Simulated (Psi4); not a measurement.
# SiH4 (SMILES [SiH4]): r2SCAN/cc-pVTZ

What is the energy change on altering one bond length of SiH4 at r2SCAN/cc-pVTZ? 

The calculation is run with Psi4 1.11.

3 further runs of the same task are left out: 3 that didn't finish.

## (1) Starting point

SiH4: 5 atoms, total charge 0, spin state singlet. As SMILES, `[SiH4]`. The shape is that of a PBE0-D4/def2-TZVP optimisation.

Bond lengths: Si1–H2 1.485 Å, Si1–H3 1.485 Å, Si1–H4 1.485 Å, Si1–H5 1.485 Å. Angles: H2–Si1–H3 109.5°, H2–Si1–H4 109.5°, H2–Si1–H5 109.5°, H3–Si1–H4 109.5°, H3–Si1–H5 109.5°, H4–Si1–H5 109.5°.

## (2) A single-point energy at r2SCAN/cc-pVTZ

Contents of input.dat:

```
memory 1600 MB

molecule {
  0 1
  Si     0.000000     0.000000    -0.000100
  H      0.967600    -0.688400     0.890900
  H     -1.331000     0.044900     0.656000
  H     -0.105100    -0.740300    -1.282600
  H      0.468500     1.383800    -0.264200
  symmetry c1
}

set {
  basis                cc-pVTZ
  reference            rks
  puream               true
  e_convergence        1e-09
  d_convergence        1e-08
  scf_type             pk
  dft_radial_points    99
  dft_spherical_points 590
}

e, wfn = energy('r2scan', return_wfn=True)
```

On the command line:

```sh
$ psi4 -i input.dat -o output.dat -n 1
```

output.dat:

```text
Psi4 1.11 release

   => Loading Basis Set <=

    Name: CC-PVTZ
    Role: ORBITAL
    Keyword: BASIS

         ---------------------------------------------------------
                                   SCF
                              RKS Reference
                        1 Threads,   1525 MiB Core
         ---------------------------------------------------------

  ==> Geometry <==

    Molecular point group: c1
    Full point group: C1

    Geometry (in Angstrom), charge = 0, multiplicity = 1:

       Center              X                  Y                   Z               Mass
    ------------   -----------------  -----------------  -----------------  -----------------
         SI           0.000000000000     0.000000000000    -0.000015743219    27.976926534650
         H            0.967600000000    -0.688400000000     0.890984256781     1.007825032230
         H           -1.331000000000     0.044900000000     0.656084256781     1.007825032230
         H           -0.105100000000    -0.740300000000    -1.282515743219     1.007825032230
         H            0.468500000000     1.383800000000    -0.264115743219     1.007825032230

  Running in c1 symmetry.

  Rotational constants: A =      2.84607  B =      2.84604  C =      2.84571 [cm^-1]
  Rotational constants: A =  85323.15486  B =  85321.99254  C =  85312.20167 [MHz]
  Nuclear repulsion =   21.270588269772578

  Charge       = 0
  Multiplicity = 1
  Electrons    = 18
  Nalpha       = 9
  Nbeta        = 9

  ==> Algorithm <==

  SCF Algorithm Type is PK.
  DIIS enabled.
  MOM disabled.
  Fractional occupation disabled.
  Guess Type is SAD.
  Energy threshold   = 1.00e-09
  Density threshold  = 1.00e-08
  Integral threshold = 1.00e-12

  ==> Primary Basis <==

  Basis Set: CC-PVTZ
    Blend: CC-PVTZ
    Number of shells: 36
    Number of basis functions: 90
    Number of Cartesian functions: 99
    Spherical Harmonics?: true
    Max angular momentum: 3

  ==> DFT Potential <==

   => LibXC <=

    Version 7.1.2

   => Composite Functional: R2SCAN <=

    r2SCAN Meta-GGA XC Functional  (0.1021/acs.jpclett.0c02405)

    Deriv               =              1
    GGA                 =           TRUE
    Meta                =           TRUE

    Exchange Hybrid     =          FALSE
    MP2 Hybrid          =          FALSE

   => Exchange Functionals <=

    1.0000   XC_MGGA_X_R2SCAN

   => Correlation Functionals <=

    1.0000   XC_MGGA_C_R2SCAN

   => LibXC Density Thresholds  <==

    XC_MGGA_C_R2SCAN:  1.00E-15
    XC_MGGA_X_R2SCAN:  1.00E-11

   => Molecular Quadrature <=

    Radial Scheme          =       TREUTLER
    Pruning Scheme         =           NONE
    Nuclear Scheme         =       TREUTLER

    Blocking Scheme        =         OCTREE
    BS radius alpha        =              1
    Pruning alpha          =              1
    Radial Points          =             99
    Spherical Points       =            590
    Total Points           =         280346
    Total Blocks           =           2070
    Max Points             =            256
    Max Functions          =             90
    Weights Tolerance      =       1.00E-15

  ==> Integral Setup <==

  Using in-core PK algorithm.
   Calculation information:
      Number of atoms:                   5
      Number of AO shells:              36
      Number of primitives:             92
      Number of atomic orbitals:        99
      Number of basis functions:        90

      Integral cutoff                 1.00e-12
      Number of threads:                 1

  Performing in-core PK
  Using 16773120 doubles for integral storage.
  We computed 222111 shell quartets total.
  Whereas there are 222111 unique shell quartets.

  ==> DiskJK: Disk-Based J/K Matrices <==

    J tasked:                  Yes
    K tasked:                   No
    wK tasked:                  No
    Memory [MiB]:              500
    Schwarz Cutoff:          1E-12

  Cached 33.3% of DFT collocation blocks in 0.565 [GiB].

  Minimum eigenvalue in the overlap matrix is 2.2583860860E-03.
  Reciprocal condition number of the overlap matrix is 4.2617630246E-04.
    Using symmetric orthogonalization.

  ==> Pre-Iterations <==

  SCF Guess: Superposition of Atomic Densities via on-the-fly atomic UHF (no occupation information).

   -------------------------
    Irrep   Nso     Nmo
   -------------------------
     A         90      90
   -------------------------
    Total      90      90
   -------------------------

  ==> Iterations <==

                        Total Energy        Delta E     RMS |[F,P]|

   @RKS iter SAD:  -291.50156573851535   -2.91502e+02   0.00000e+00
   @RKS iter   1:  -291.80783812929553   -3.06272e-01   3.40050e-03 DIIS/ADIIS
   @RKS iter   2:  -291.83303036153785   -2.51922e-02   2.43831e-03 DIIS/ADIIS
   @RKS iter   3:  -291.85618355253808   -2.31532e-02   1.60503e-04 DIIS/ADIIS
   @RKS iter   4:  -291.85631720099286   -1.33648e-04   1.44690e-05 DIIS
   @RKS iter   5:  -291.85631838199674   -1.18100e-06   1.20111e-06 DIIS
   @RKS iter   6:  -291.85631839180536   -9.80862e-09   3.01607e-07 DIIS
   @RKS iter   7:  -291.85631839240739   -6.02029e-10   1.98340e-08 DIIS
   @RKS iter   8:  -291.85631839240949   -2.10321e-12   6.46772e-09 DIIS
  Energy and wave function converged.

  ==> Post-Iterations <==

   Electrons on quadrature grid:
      Ntotal   =   18.0000000104 ; deviation = 1.042e-08

    Orbital Energies [Eh]
    ---------------------

    Doubly Occupied:

       1A    -65.831805     2A     -5.202418     3A     -3.543544
       4A     -3.543544     5A     -3.543543     6A     -0.513998
       7A     -0.325972     8A     -0.325954     9A     -0.325939

    Virtual:

      10A      0.028328    11A      0.028345    12A      0.028359
      13A      0.058514    14A      0.170571    15A      0.170573
      16A      0.210192    17A      0.210196    18A      0.210204
      19A      0.275004    20A      0.343877    21A      0.343890
      22A      0.343896    23A      0.450398    24A      0.567897
      25A      0.567899    26A      0.567921    27A      0.643260
      28A      0.643273    29A      0.643300    30A      0.849925
      31A      0.849929    32A      0.849968    33A      0.960521
      34A      0.960524    35A      1.016663    36A      1.016693
      37A      1.016702    38A      1.178254    39A      1.178304
      40A      1.207719    41A      1.393723    42A      1.393822
      43A      1.393848    44A      1.395745    45A      1.395773
      46A      1.395784    47A      1.425899    48A      1.593081
      49A      1.593121    50A      1.593133    51A      2.337550
      52A      2.337575    53A      2.337628    54A      2.561102
      55A      2.829264    56A      2.829413    57A      2.829451
      58A      3.210160    59A      3.210161    60A      3.210171
      61A      3.258300    62A      3.258304    63A      3.444793
      64A      3.444841    65A      3.444905    66A      3.574965
      67A      3.624645    68A      3.624663    69A      3.624702
      70A      3.642046    71A      3.642079    72A      3.720633
      73A      3.720659    74A      3.720674    75A      3.981232
      76A      3.981237    77A      3.981274    78A      4.036858
      79A      4.037026    80A      4.037120    81A      4.197284
      82A      4.278366    83A      4.278425    84A      4.307982
      85A      4.308002    86A      4.308032    87A      4.769089
      88A      4.769104    89A      4.769184    90A      5.749670

    Final Occupation by Irrep:
              A
    DOCC [     9 ]
    NA   [     9 ]
    NB   [     9 ]

  @RKS Final Energy:  -291.85631839240949

   => Energetics <=

    Nuclear Repulsion Energy =             21.2705882697725777
    One-Electron Energy =                -445.6798390038782145
    Two-Electron Energy =                 154.8905000844678170
    DFT Exchange-Correlation Energy =     -22.3375677427716575
    Empirical Dispersion Energy =           0.0000000000000000
    VV10 Nonlocal Energy =                  0.0000000000000000
    Total Energy =                       -291.8563183924094915

Computation Completed

Properties will be evaluated at   0.000000,   0.000000,   0.000000 [a0]

Properties computed using the SCF density matrix

 Multipole Moments:

 ------------------------------------------------------------------------------------
     Multipole            Electronic (a.u.)      Nuclear  (a.u.)        Total (a.u.)
 ------------------------------------------------------------------------------------

 L = 1.  Multiply by 2.5417464519 to convert [e a0] to [Debye]
 Dipole X            :         -0.0000015            0.0000000           -0.0000015
 Dipole Y            :         -0.0000078            0.0000000           -0.0000078
 Dipole Z            :         -0.0006017            0.0004094           -0.0001924
 Magnitude           :                                                    0.0001926

 ------------------------------------------------------------------------------------

	total time  =         24 seconds =       0.40 minutes

    Psi4 run time: 0:00:24.65
```

Wall time 26 s (1 thread of Intel Xeon Platinum 8223CL at 3.00GHz (Skylake/Cascade Lake), shared host); peak memory 1.1 GiB.

(Continued in part 2 of 2.)
